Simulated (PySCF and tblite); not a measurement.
C₃H₄FN, numbered as in [N:1]#[C:2][CH2:3][CH2:4][F:5].

Conformers came from 90 starts (ETKDG and KDG, MMFF94s, GFN2-xTB); geometries are PBE0-D3(BJ)/def2-SVP. Weights use PBE0-D3(BJ)/def2-TZVP energies plus GFN2-xTB zero-point and thermal terms (modes under about 100 cm⁻¹ blended into free rotors). Symmetry numbers and mirror images are counted. Conformers within 4 kcal/mol (GFN2-xTB free energy) were kept, 7 at most. GIAO shieldings: PBE0/pcSseg-2. Shifts are against TMS (¹H), TMS (¹³C), CFCl3 (¹⁹F), NH3 (¹⁵N) at the same level. Codes: tblite and PySCF.

Torsions listed: C2–C3–C4–F5. Of a mirror pair one member is shown.

| conformer | shape | symmetry | E(GFN2) kcal/mol | E(DFT) kcal/mol |
| --- | --- | --- | --- | --- |
| 1 | 180° | Cs | 0.00 | 0.00 |
| 2 | 62° | C1 (pair) | 1.14 | 0.61 |

Task: How much do the weights at 298.15 K and the averaged shift of C2 depend on how the conformers are weighted?

Result: 
```csv
weighting,1 (%),2 (%),δ (ppm),rms dipole (D)
"DFT energy with thermal terms, symmetry and mirror images (full scheme)",58,42,123.4,3.44
DFT energy with symmetry and mirror images,58,42,123.4,3.44
bare DFT energy,74,26,123.0,3.06
GFN2-xTB energy with symmetry and mirror images,77,23,123.0,2.96
GFN2-xTB free energy,78,22,123.0,2.96
leading conformer alone,100,0,122.4,2.27
equal weights,50,50,123.6,3.62
```

The largest departure from the full scheme, 0.9 ppm, comes with: leading conformer alone.


¹⁵N shifts are against a computed isolated NH3 molecule, about 20 ppm from the liquid.

Timing: the run behind this (9 atoms in its input) took 63 s of wall time on one thread of Arm Neoverse V2. The host was shared, so the time is rough.
